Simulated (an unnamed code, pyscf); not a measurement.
Li• + CH₄ → Li–CH₃ + H•, a substitution at C on the doublet surface: C–H broken, C–Li formed. PySCF, gas phase, ωB97X-D3(BJ)/def2-SVP geometries. Wave-function energies: unnamed code, frozen core, RHF or UHF references. In kJ/mol, from the separated reactants.

```
level                 barrier  reaction energy
--------------------  -------  ---------------
r²SCAN/def2-TZVP       251.95          +271.41
M06-2X/def2-TZVP       271.35          +258.06
CCSD(T)/cc-pV(D+d)Z    294.81          +281.17
CCSDT(Q)/cc-pV(D+d)Z        …                …
CCSD(T)/cc-pV(T+d)Z    285.07          +271.32
CCSD(T)/cc-pV(Q+d)Z         …          +267.45
```

Task: Some entries are withheld; supply them.

Result: 
- CCSDT(Q)/cc-pV(D+d)Z, barrier: 290.89
- CCSDT(Q)/cc-pV(D+d)Z, reaction energy: +280.67
- CCSD(T)/cc-pV(Q+d)Z, barrier: 281.36

In cc-pV(D+d)Z, going from CCSD(T) to CCSDT(Q) shifts the barrier by -3.92 and the reaction energy by -0.49 kJ/mol. With HF in the quadruple-zeta basis and the correlation energy extrapolated as X⁻³ from X = 3, 4, CCSD(T) gives 278.90 and +265.33; adding the double-zeta shift gives ΔE‡ = 274.98 and ΔE = +264.84 kJ/mol, without core correlation, relativity or geometry relaxation at these levels. At r²SCAN this geometry lies under the product side: in single points on another level's saddle the reverse barrier vanishes, and the forward threshold there is about the reaction energy. This is the saddle that the search found; another between the same sides may lie lower. The angle at the attacked C is 180°. An open-shell T1 diagnostic exceeds 0.045. A UHF reference is spin-contaminated (<S²> up to 1.16).
